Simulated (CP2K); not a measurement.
# H3O+ (oxonium): PM6

Aim: the energy change on altering one bond length of H3O+ (oxonium) at PM6, from 2 runs. 

Program for the calculation: CP2K 2026.2.

5 further runs of the same task are left out: 1 that didn't finish, 4 set aside as unsound or not needed.

## (1) The system as given

H3O+: 4 atoms, total charge +1, spin state singlet. SMILES: `[OH3+]`. Geometry: relaxed at PBE0-D4/def2-TZVP.

Bond lengths: O1–H2 0.978 Å, O1–H3 0.978 Å, O1–H4 0.978 Å. Angles: H2–O1–H3 113.0°, H2–O1–H4 113.0°, H3–O1–H4 113.0°.

## (2) The energy at PM6

molecule.inp reads:

```
&GLOBAL
    PROJECT_NAME molecule
    RUN_TYPE ENERGY
    PRINT_LEVEL MEDIUM
&END GLOBAL
&FORCE_EVAL
    METHOD QUICKSTEP
    &DFT
        CHARGE 1
        &QS
            METHOD PM6
            EPS_DEFAULT 1.0E-10
            &SE
                &COULOMB
                    CUTOFF [angstrom] 50
                    RC_RANGE [angstrom] 0
                &END COULOMB
                &EXCHANGE
                    CUTOFF [angstrom] 50
                    RC_RANGE [angstrom] 0
                &END EXCHANGE
            &END SE
        &END QS
        &POISSON
            PERIODIC NONE
            POISSON_SOLVER ANALYTIC
        &END POISSON
        &SCF
            SCF_GUESS ATOMIC
            EPS_SCF 1.0E-06
            MAX_SCF 100
            ADDED_MOS 8
            &DIAGONALIZATION
                ALGORITHM STANDARD
            &END DIAGONALIZATION
            &MIXING
                METHOD DIRECT_P_MIXING
                ALPHA 0.4
            &END MIXING
        &END SCF
        &PRINT
            &MOMENTS
                PERIODIC F
                REFERENCE COM
                MAX_MOMENT 1
            &END MOMENTS
            &MO ON
                ENERGIES T
                OCCUPATION_NUMBERS T
                NDIGITS 6
                &EACH
                    QS_SCF 0
                &END EACH
                ADD_LAST NUMERIC
            &END MO
            &HIRSHFELD OFF
            &END HIRSHFELD
        &END PRINT
    &END DFT
    &SUBSYS
        &CELL
            ABC 12.6 13.4 13.6
            PERIODIC NONE
        &END CELL
        &COORD
            UNIT bohr
            O      0.3438735    -0.1071475    -0.0997020
            H      0.4139634     1.7356001     0.0286105
            H     -0.7726901    -0.6959672    -1.4501380
            H      0.0148532    -0.9324854     1.5212673
        &END COORD
        &TOPOLOGY
            &CENTER_COORDINATES
            &END CENTER_COORDINATES
        &END TOPOLOGY
    &END SUBSYS
&END FORCE_EVAL
```

Command:

```sh
$ OMP_NUM_THREADS=1 cp2k.psmp molecule.inp > molecule.out
```

What it wrote:

```text
CP2K| version string:                                       CP2K version 2026.2
[...]
 GLOBAL| Method name                                                        CP2K
[...]
 GLOBAL| Run type                                                         ENERGY
[...]
 *** WARNING in qs_environment.F:2210 :: More added MOs requested than     ***
 *** available. The full set of unoccupied MOs will be used. Use           ***
 *** 'ADDED_MOS -1' to always use all available MOs and to get rid of this ***
[...]
                             - Atoms:                                          4
[...]
                             - Spherical basis functions:                      7
[...]
 Number of electrons:                                                          8
[...]
     1 P_Mix/Diag. 0.40E+00    0.0     0.70945786        -9.5057703913 -9.51E+00
[...]
    13 DIIS/Diag.  0.20E-07    0.0     0.00000004       -11.9050926434 -9.97E-12
  *** SCF run converged in    13 steps ***
  Core-core repulsion energy [eV]:                            215.91097052608575
  Core Hamiltonian energy [eV]:                              -535.19072196421200
  Two-electron integral energy [eV]:                           -9.34858866097230
  Electronic energy [eV]:                                    -539.86501629469819
  Total energy [eV]:                                         -323.95404576861239
  Atomic reference energy [eV]:                               330.22888361998298
  Heat of formation [kcal/mol]:                               144.70120987359124
[...]
 SE_DIPOLE| Moment [Debye]          1.53332524      -0.47787253      -0.44451872
 SE_DIPOLE| Derivative [a.u.]       0.00000000       0.00000000       0.00000000
 ENERGY| Total FORCE_EVAL ( QS ) energy [hartree]            -11.905092643443751
[...]
```

Run time: 0.24 s. Hardware: 1 thread of Arm Neoverse V1, shared host.

## (3) The distorted shape, same level

run.inp reads:

```
&GLOBAL
   PROJECT_NAME run
   RUN_TYPE ENERGY
   PRINT_LEVEL MEDIUM
&END GLOBAL

&FORCE_EVAL
   METHOD Quickstep
   &DFT
      CHARGE 1
      MULTIPLICITY 1
      &QS
         METHOD PM6
         EPS_DEFAULT 1.0E-10
         &SE
            &COULOMB
               CUTOFF [angstrom] 50
               RC_RANGE [angstrom] 0
            &END COULOMB
            &EXCHANGE
               CUTOFF [angstrom] 50
               RC_RANGE [angstrom] 0
            &END EXCHANGE
         &END SE
      &END QS
      &POISSON
         PERIODIC NONE
         POISSON_SOLVER ANALYTIC
      &END POISSON
      ! self-consistent field
      &SCF
         SCF_GUESS ATOMIC
         EPS_SCF 1.0E-06
         MAX_SCF 100
         ADDED_MOS 8
         &DIAGONALIZATION
            ALGORITHM STANDARD
         &END DIAGONALIZATION
         &MIXING
            METHOD DIRECT_P_MIXING
            ALPHA 0.4
         &END MIXING
      &END SCF
      &PRINT
         &MOMENTS
            PERIODIC F
            REFERENCE COM
            MAX_MOMENT 1
         &END MOMENTS
         &MO ON
            ENERGIES T
            OCCUPATION_NUMBERS T
            NDIGITS 6
            &EACH
               QS_SCF 0
            &END EACH
            ADD_LAST NUMERIC
         &END MO
         &HIRSHFELD OFF
         &END HIRSHFELD
      &END PRINT
   &END DFT
   ! structure
   &SUBSYS
      ! box in angstrom
      &CELL
         ABC [angstrom] 12.7 13.4 13.7
         PERIODIC NONE
      &END CELL
      &COORD
         UNIT bohr
         O      0.5113164    -0.0188462     0.1028143
         H      0.5814064     1.8239013     0.2311267
         H     -0.7726901    -0.6959672    -1.4501380
         H      0.1822962    -0.8441841     1.7237836
      &END COORD
      &TOPOLOGY
         &CENTER_COORDINATES
         &END CENTER_COORDINATES
      &END TOPOLOGY
   &END SUBSYS
&END FORCE_EVAL
```

Command:

```sh
$ OMP_NUM_THREADS=1 cp2k.psmp run.inp > run.out
```

What it wrote:

```text
CP2K| version string:                                       CP2K version 2026.2
[...]
 GLOBAL| Method name                                                        CP2K
[...]
 GLOBAL| Run type                                                         ENERGY
[...]
 *** WARNING in qs_environment.F:2210 :: More added MOs requested than     ***
 *** available. The full set of unoccupied MOs will be used. Use           ***
 *** 'ADDED_MOS -1' to always use all available MOs and to get rid of this ***
[...]
                             - Atoms:                                          4
[...]
                             - Spherical basis functions:                      7
[...]
 Number of electrons:                                                          8
[...]
     1 P_Mix/Diag. 0.40E+00    0.0     0.71097562        -9.6017998339 -9.60E+00
[...]
    16 DIIS/Diag.  0.15E-06    0.0     0.00000024       -11.9003012919 -3.10E-12
  *** SCF run converged in    16 steps ***
  Core-core repulsion energy [eV]:                            209.01921335282498
  Core Hamiltonian energy [eV]:                              -535.94525409921255
  Two-electron integral energy [eV]:                            6.20474856512350
  Electronic energy [eV]:                                    -532.84287981665079
  Total energy [eV]:                                         -323.82366646382587
  Atomic reference energy [eV]:                               330.22888361998298
  Heat of formation [kcal/mol]:                               147.70782830612492
[...]
 SE_DIPOLE| Moment [Debye]          1.85940908      -0.29852207      -0.03691882
 SE_DIPOLE| Derivative [a.u.]       0.00000000       0.00000000       0.00000000
 ENERGY| Total FORCE_EVAL ( QS ) energy [hartree]            -11.900301291946384
[...]
```

Run time: 0.26 s. Hardware: 1 thread of Arm Neoverse V1, shared host.

## (4) Summary of results

Level: PM6.

```
                                                         quantity           value
                                        first shape: total energy    -11.90509 Eh
                                         first shape: HOMO energy       -22.25 eV
                                         first shape: LUMO energy        -6.23 eV
                                       first shape: HOMO–LUMO gap        16.01 eV
                                   first shape: heat of formation  144.7 kcal/mol
                                    distorted shape: total energy    -11.90030 Eh
                                     distorted shape: HOMO energy       -21.88 eV
                                     distorted shape: LUMO energy        -6.58 eV
                                   distorted shape: HOMO–LUMO gap        15.30 eV
                               distorted shape: heat of formation  147.7 kcal/mol
energy change with the O1–H3 bond stretched from 0.978 to 1.125 Å        0.130 eV
```

What this shows: With the O1–H3 bond stretched from 0.978 to 1.125 Å the energy rises by 0.13 eV (3.0 kcal/mol). The first shape isn't relaxed at this level, so the change isn't measured from a minimum.
